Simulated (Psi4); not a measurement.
# C2HClF (SMILES [H]/[C]=C(\F)Cl) at UB3LYP/def2-QZVPPD (density fitting, sweep point 7)

What is the vertical ionisation energy of C2HClF at UB3LYP/def2-QZVPPD (density fitting, sweep point 7)? 

The calculation is run with Psi4 1.11.

**1. The molecule**

C2HClF has 5 atoms, charge 0, and is taken as a doublet. SMILES: `[H]/[C]=C(\F)Cl`. The coordinates come from a GFN2-xTB relaxation.

Bond lengths: C1–C2 1.280 Å, C2–F3 1.352 Å, C2–Cl4 1.746 Å, C1–H5 1.055 Å. Angles: C1–C2–F3 127.0°, C1–C2–Cl4 123.0°, F3–C2–Cl4 110.1°, C2–C1–H5 156.5°.

**2. A single-point energy at UB3LYP/def2-QZVPPD (density fitting, sweep point 7)**

The input, c2hclf.in:

```
memory 1.6 GB

molecule {
  0 2
  C      1.42022367     0.40158570     0.94533549
  C     -0.53496257    -0.17134147    -0.35959598
  F     -2.39908290     1.40743022    -1.10881570
  Cl    -1.14095994    -3.22982541    -1.43681546
  H      2.65478175     1.59215095     1.95991055
  units au
  symmetry c1
}

set basis def2-QZVPPD
set reference uks
set puream true
set scf_type df
set dft_radial_points 99
set dft_spherical_points 590
set maxiter 150

e_tot, wfn = energy("b3lyp", return_wfn=True)
print_variables()
```

Launch:

```
$ psi4 c2hclf.in c2hclf.out -n 1
```

c2hclf.out (excerpt; [...] marks lines left out):

```text
[...]
  Running in c1 symmetry.
[...]
  Nuclear repulsion =  139.407243791438844
[...]
  Multiplicity = 2
[...]
  Nalpha       = 20
  Nbeta        = 19
[...]
    Number of basis functions: 304
[...]
   @DF-UKS iter   1:  -636.41594280379286    6.59926e-02   2.97586e-03 ADIIS/DIIS
[...]
   @DF-UKS iter  12:  -636.86036840420218   -2.50029e-07   3.63375e-07 DIIS
[...]
   @S^2 Observed:                7.581389600E-01
[...]
    Orbital Energies [Eh]
    ---------------------
    Alpha Occupied:
       1A   -101.557725     2A    -24.725148     3A    -10.334445
       4A    -10.228764     5A     -9.488594     6A     -7.251220
       7A     -7.242145     8A     -7.241752     9A     -1.258796
      10A     -0.895652    11A     -0.788436    12A     -0.623411
      13A     -0.559858    14A     -0.527369    15A     -0.501048
      16A     -0.425660    17A     -0.374456    18A     -0.353276
      19A     -0.293314    20A     -0.281634
    Alpha Virtual:
      21A     -0.020292    22A     -0.009811    23A      0.006595
      24A      0.019228    25A      0.031386    26A      0.038424
[...]
  @DF-UKS Final Energy:  -636.86036840420218
   => Energetics <=
    Nuclear Repulsion Energy =            139.4072437914388445
    One-Electron Energy =               -1154.2971217100191552
    Two-Electron Energy =                 418.2637504990030379
    DFT Exchange-Correlation Energy =     -40.2342409846248401
    Empirical Dispersion Energy =           0.0000000000000000
    VV10 Nonlocal Energy =                  0.0000000000000000
    Total Energy =                       -636.8603684042020632
[...]
 Multipole Moments:
 ------------------------------------------------------------------------------------
     Multipole            Electronic (a.u.)      Nuclear  (a.u.)        Total (a.u.)
 ------------------------------------------------------------------------------------
 L = 1.  Multiply by 2.5417464519 to convert [e a0] to [Debye]
 Dipole X            :         -2.1379531            2.6217606            0.4838075
 Dipole Y            :         -0.9593109            1.1466603            0.1873494
 Dipole Z            :         -1.5042638            1.8372082            0.3329444
 Magnitude           :                                                    0.6164588
[...]
```

Run time: 78 s. Hardware: 1 thread of Intel Xeon Platinum 8488C (Sapphire Rapids), shared host; peak memory 1.1 GiB.

**3. The singlet cation**

The input, calc.dat:

```
memory 1600 mb

molecule system {
  1 1
  C      1.42022367     0.40158570     0.94533549
  C     -0.53496257    -0.17134147    -0.35959598
  F     -2.39908290     1.40743022    -1.10881570
  Cl    -1.14095994    -3.22982541    -1.43681546
  H      2.65478175     1.59215095     1.95991055
  units bohr
  symmetry c1
}

set {
  basis                def2-QZVPPD
  reference            rks
  puream               true
  scf_type             df
  dft_radial_points    99
  dft_spherical_points 590
}

e, wfn = energy("b3lyp", return_wfn=True)
```

Launch:

```
$ psi4 -i calc.dat -o calc.out -n 1
```

calc.out (excerpt; [...] marks lines left out):

```text
[...]
  Running in c1 symmetry.
[...]
  Nuclear repulsion =  139.407243791438844
[...]
  Multiplicity = 1
[...]
  Nalpha       = 19
  Nbeta        = 19
[...]
    Number of basis functions: 304
[...]
   @DF-RKS iter   1:  -636.05437671899256    4.27559e-01   2.84564e-03 DIIS/ADIIS
[...]
   @DF-RKS iter  10:  -636.47979601669294   -5.82683e-08   2.04204e-07 DIIS
[...]
    Orbital Energies [Eh]
    ---------------------
    Doubly Occupied:
       1A   -101.827808     2A    -24.985446     3A    -10.622220
       4A    -10.586657     5A     -9.755315     6A     -7.518734
       7A     -7.509252     8A     -7.507438     9A     -1.508158
      10A     -1.160653    11A     -1.068695    12A     -0.883524
      13A     -0.836751    14A     -0.777537    15A     -0.751827
      16A     -0.674371    17A     -0.627817    18A     -0.594310
      19A     -0.562671
[...]
  @DF-RKS Final Energy:  -636.47979601669294
   => Energetics <=
    Nuclear Repulsion Energy =            139.4072437914388445
    One-Electron Energy =               -1143.7456148954313448
    Two-Electron Energy =                 407.7876139867945540
    DFT Exchange-Correlation Energy =     -39.9290388994949907
    Empirical Dispersion Energy =           0.0000000000000000
    VV10 Nonlocal Energy =                  0.0000000000000000
    Total Energy =                       -636.4797960166929442
[...]
 Multipole Moments:
 ------------------------------------------------------------------------------------
     Multipole            Electronic (a.u.)      Nuclear  (a.u.)        Total (a.u.)
 ------------------------------------------------------------------------------------
 L = 1.  Multiply by 2.5417464519 to convert [e a0] to [Debye]
 Dipole X            :         -1.0964881            2.6217606            1.5252725
 Dipole Y            :         -0.6241055            1.1466603            0.5225548
 Dipole Z            :         -0.8021682            1.8372082            1.0350400
 Magnitude           :                                                    1.9159403
[...]
```

Run time: 45 s. Hardware: 1 thread of Intel Xeon Platinum 8488C (Sapphire Rapids), shared host; peak memory 1.1 GiB.

**4. What came out**

Level: UB3LYP/def2-QZVPPD (density fitting, sweep point 7).

```
                                          quantity          value
                      doublet C2HClF: total energy  -636.86037 Eh
                     doublet C2HClF: dipole moment         1.57 D
doublet C2HClF: HOMO energy (highest over α and β)       -7.66 eV
 doublet C2HClF: LUMO energy (lowest over α and β)       -3.58 eV
                              doublet C2HClF: ⟨S²⟩          0.758
                      singlet cation: total energy  -636.47980 Eh
                       singlet cation: HOMO energy      -15.31 eV
                       singlet cation: LUMO energy      -12.88 eV
                     singlet cation: HOMO–LUMO gap        2.44 eV
vertical ionisation energy (to the singlet cation)      10.356 eV
```

In words: Removing an electron at fixed nuclei costs 10.36 eV (239 kcal/mol). Only the singlet of the ionised species was computed; a triplet could lie lower.
